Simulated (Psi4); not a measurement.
# C2F2 (SMILES FC#CF): SCAN0/aug-cc-pwCVTZ (DKH2, density fitting)

Aim: the energy difference between two shapes of C2F2 at SCAN0/aug-cc-pwCVTZ (DKH2, density fitting), from 2 runs. 

The results are computed with Psi4 1.11.

3 further runs of the same task are left out: 3 set aside as unsound or not needed.

**1. Starting point**

C2F2: 4 atoms, total charge 0, spin state singlet. As SMILES, `FC#CF`. The shape is that of a PBE0-D4/def2-TZVP optimisation.

Bond lengths: F1–C2 1.277 Å, C2–C3 1.184 Å, C3–F4 1.277 Å. Angles: F1–C2–C3 180.0°, C2–C3–F4 180.0°.

**2. A single-point energy at SCAN0/aug-cc-pwCVTZ (DKH2, density fitting)**

File calc.py:

```python
import psi4

psi4.set_memory(1600000000)
psi4.set_num_threads(1)
psi4.core.set_output_file('c2f2.out', False)

geom = psi4.geometry("""
F     -0.136400     0.128000     1.852800
C     -0.033700     0.030200     0.583200
C      0.061400    -0.060400    -0.593400
F      0.164100    -0.158200    -1.863000
units angstrom
symmetry c1
no_reorient
no_com
""")

psi4.set_options(dict(basis='aug-cc-pwCVTZ', relativistic='dkh', dkh_order=2))

e = psi4.energy('SCAN0')
print(f'SCAN0 energy: {e:.10f} Eh')
```

Started as:

```
$ python calc.py
```

c2f2.out:

```text
[...]
  Running in c1 symmetry.
[...]
  Nuclear repulsion =   95.510996951943412
[...]
  Multiplicity = 1
[...]
  Nalpha       = 15
  Nbeta        = 15
[...]
    Number of basis functions: 236
[...]
   @DF-RKS iter   1:  -275.80792308121539   -2.67240e-01   2.18606e-03 DIIS/ADIIS
[...]
   @DF-RKS iter   7:  -275.91309522879851   -1.04164e-08   9.35727e-08 DIIS
[...]
    Orbital Energies [Eh]
    ---------------------
    Doubly Occupied:
       1A    -25.050899     2A    -25.050899     3A    -10.441066
       4A    -10.438035     5A     -1.384259     6A     -1.382872
       7A     -0.842829     8A     -0.687557     9A     -0.654275
      10A     -0.570256    11A     -0.570256    12A     -0.549100
      13A     -0.549100    14A     -0.310595    15A     -0.310595
[...]
  @DF-RKS Final Energy:  -275.91309522879851
   => Energetics <=
    Nuclear Repulsion Energy =             95.5109969519434117
    One-Electron Energy =                -569.6236707411271709
    Two-Electron Energy =                 222.2221057736339560
    DFT Exchange-Correlation Energy =     -24.0225272132487042
    Empirical Dispersion Energy =           0.0000000000000000
    VV10 Nonlocal Energy =                  0.0000000000000000
    Total Energy =                       -275.9130952287985110
[...]
 Multipole Moments:
 ------------------------------------------------------------------------------------
     Multipole            Electronic (a.u.)      Nuclear  (a.u.)        Total (a.u.)
 ------------------------------------------------------------------------------------
 L = 1.  Multiply by 2.5417464519 to convert [e a0] to [Debye]
 Dipole X            :         -0.7851812            0.7851812            0.0000000
 Dipole Y            :          0.8560459           -0.8560459           -0.0000000
 Dipole Z            :          0.2891281           -0.2891281            0.0000000
 Magnitude           :                                                    0.0000000
[...]
```

On the terminal:

```text
SCAN0 energy: -275.9130952288 Eh
```

It took 35 s on 1 thread of Intel Xeon Platinum 8175M at 2.50GHz (Skylake/Cascade Lake), shared host; peak memory 0.96 GiB.

**3. The distorted shape, same level**

File input.json:

```json
{
 "schema_name": "qcschema_input",
 "schema_version": 1,
 "molecule": {
  "schema_name": "qcschema_molecule",
  "schema_version": 2,
  "symbols": ["F", "C", "C", "F"],
  "geometry": [-0.25321385, 0.1799983, 3.52089614, -0.05786908, -0.00988138, 1.0974849, 0.14743643, -0.04376606, -1.11567541, 0.27220749, -0.32453023, -3.55584852],
  "molecular_charge": 0,
  "molecular_multiplicity": 1,
  "fix_symmetry": "c1",
  "fix_com": true,
  "fix_orientation": true
 },
 "driver": "energy",
 "model": {
  "method": "scan0",
  "basis": "aug-cc-pwCVTZ"
 },
 "keywords": {
  "relativistic": "dkh",
  "dkh_order": 2
 }
}
```

Started as:

```
$ psi4 --qcschema input.json -n 1 --memory 1600MB
```

stdout:

```text
[...]
  Running in c1 symmetry.
[...]
  Nuclear repulsion =   94.819253672885239
[...]
  Multiplicity = 1
[...]
  Nalpha       = 15
  Nbeta        = 15
[...]
    Number of basis functions: 236
[...]
   @DF-RKS iter   1:  -275.80620151959010   -3.12197e-01   2.19436e-03 ADIIS/DIIS
[...]
   @DF-RKS iter   8:  -275.91169315540594   -1.98002e-07   2.65936e-07 DIIS
[...]
    Orbital Energies [Eh]
    ---------------------
    Doubly Occupied:
       1A    -25.051252     2A    -25.048201     3A    -10.443838
       4A    -10.440524     5A     -1.378740     6A     -1.371379
       7A     -0.848089     8A     -0.682868     9A     -0.649435
      10A     -0.565682    11A     -0.565583    12A     -0.543977
      13A     -0.543775    14A     -0.316989    15A     -0.316747
[...]
  @DF-RKS Final Energy:  -275.91169315540594
   => Energetics <=
    Nuclear Repulsion Energy =             94.8192536728852389
    One-Electron Energy =                -568.2957509415564346
    Two-Electron Energy =                 221.5756603530069242
    DFT Exchange-Correlation Energy =     -24.0108562397416421
    Empirical Dispersion Energy =           0.0000000000000000
    VV10 Nonlocal Energy =                  0.0000000000000000
    Total Energy =                       -275.9116931554059420
[...]
 Multipole Moments:
 ------------------------------------------------------------------------------------
     Multipole            Electronic (a.u.)      Nuclear  (a.u.)        Total (a.u.)
 ------------------------------------------------------------------------------------
 L = 1.  Multiply by 2.5417464519 to convert [e a0] to [Debye]
 Dipole X            :         -0.7103521            0.7083469           -0.0020052
 Dipole Y            :          1.6242575           -1.6226720            0.0015855
 Dipole Z            :          0.4506564           -0.4237145            0.0269419
 Magnitude           :                                                    0.0270629
[...]
```

The result, in JSON:

```text
{
 "driver": "energy",
 "model": {
  "method": "scan0",
  "basis": "aug-cc-pwCVTZ"
 },
 "success": true,
 "return_result": -275.91169315540594,
 "properties": {
  "calcinfo_nbasis": 236,
  "calcinfo_nmo": 236,
  "calcinfo_nalpha": 15,
  "calcinfo_nbeta": 15,
  "calcinfo_natom": 4,
  "nuclear_repulsion_energy": 94.81925367288524,
  "return_energy": -275.91169315540594,
  "scf_one_electron_energy": -568.2957509415564,
  "scf_two_electron_energy": 221.57566035300692,
  "scf_xc_energy": -24.010856239741642,
  "scf_dipole_moment": [-0.002005191897679781, 0.0015854984348848689, 0.02694194984697873],
  "scf_total_energy": -275.91169315540594,
  "scf_iterations": 8
 }
}
```

Run time: 37 s. Hardware: 1 thread of Intel Xeon Platinum 8175M at 2.50GHz (Skylake/Cascade Lake), shared host; peak memory 0.94 GiB.

**4. Summary of results**

Level: SCAN0/aug-cc-pwCVTZ (DKH2, density fitting).

| quantity | value |
| --- | --- |
| first shape: total energy | -275.91310 Eh |
| first shape: dipole moment | 0.00 D |
| first shape: HOMO energy | -8.45 eV |
| first shape: LUMO energy | 0.34 eV |
| first shape: HOMO–LUMO gap | 8.79 eV |
| distorted shape: total energy | -275.91169 Eh |
| distorted shape: dipole moment | 0.07 D |
| distorted shape: HOMO energy | -8.62 eV |
| distorted shape: LUMO energy | 0.25 eV |
| distorted shape: HOMO–LUMO gap | 8.87 eV |
| energy change with the atoms displaced | 0.038 eV |

With the atoms displaced the energy rises by 0.04 eV (0.9 kcal/mol). The first shape isn't relaxed at this level, so the change isn't measured from a minimum.
